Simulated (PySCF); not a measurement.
A species of formula C5H11P has this rotational fingerprint, computed with wB97X-D/def2-SVPD in PySCF (dipole) on a GFN2-xTB geometry, gas phase:

| Item | Value |
| --- | --- |
| Rotational constants | A = 4789, B = 2031, C = 1736 MHz |
| Dipole components | \|μa\| = 0.23 D, \|μb\| = 0.00 D, \|μc\| = 1.32 D |
| Inertial defect | -63.35 u·Å² |
| κ | -0.81 |

Question: Which candidate fits, each taken in the one conformer that was computed?
A. `[CH3:1][CH2:2][P:3]1[CH2:4][CH2:5][CH2:6]1` with C1–C2–P3–C4 164°, C2–P3–C4–C5 -86°, P3–C4–C5–C6 -13°, C4–C5–C6–P3 13°, C2–P3–C6–C5 85°
B. `[CH3:1][P:2]1[CH2:3][CH2:4][CH2:5][CH2:6]1` with C1–P2–C3–C4 -83°, P2–C3–C4–C5 -40°, C3–C4–C5–C6 49°, C4–C5–C6–P2 -36°
C. `[CH3:1][CH:2]([CH3:3])[P:4]1[CH2:5][CH2:6]1` with C1–C2–P4–C5 -143°

Answer: C. It is CC(C)P1CC1, an asymmetric top, point group Cs. The candidates at the same level (rigid rotor, commonest isotopes):

```json
{"SMILES": "CCP1CCC1", "A (MHz)": "5211", "B (MHz)": "1957", "C (MHz)": "1847", "μa (D)": "0.26", "μb (D)": "0.56", "μc (D)": "1.28", "Δ (u·Å²)": "-81.71", "point group": "C1", "rotor": "near-prolate asymmetric top"}
{"SMILES": "CC(C)P1CC1", "A (MHz)": "4789", "B (MHz)": "2031", "C (MHz)": "1736", "μa (D)": "0.23", "μb (D)": "0.00", "μc (D)": "1.32", "Δ (u·Å²)": "-63.35", "point group": "Cs", "rotor": "asymmetric top"}
{"SMILES": "CP1CCCC1", "A (MHz)": "4336", "B (MHz)": "2504", "C (MHz)": "2126", "μa (D)": "0.87", "μb (D)": "0.26", "μc (D)": "1.24", "Δ (u·Å²)": "-80.65", "point group": "C1", "rotor": "asymmetric top"}
```

`CCP1CCC1` has A 9 % too high; `CP1CCCC1` has B 23 % too high. In the right answer the mirror of this Cs structure is the ac plane, so μb vanishes by symmetry (the 0.01 D computed is a residue). No structure here is proved a minimum.

Cost: 3 timed runs behind this (TDDFT wB97X-D/def2-SVPD; inputs of 17 atoms) took 43 s to 1.7 min of wall time each, on one thread of Arm Neoverse N1 or Arm Neoverse V1 (where recorded). Some hosts were shared with other jobs.
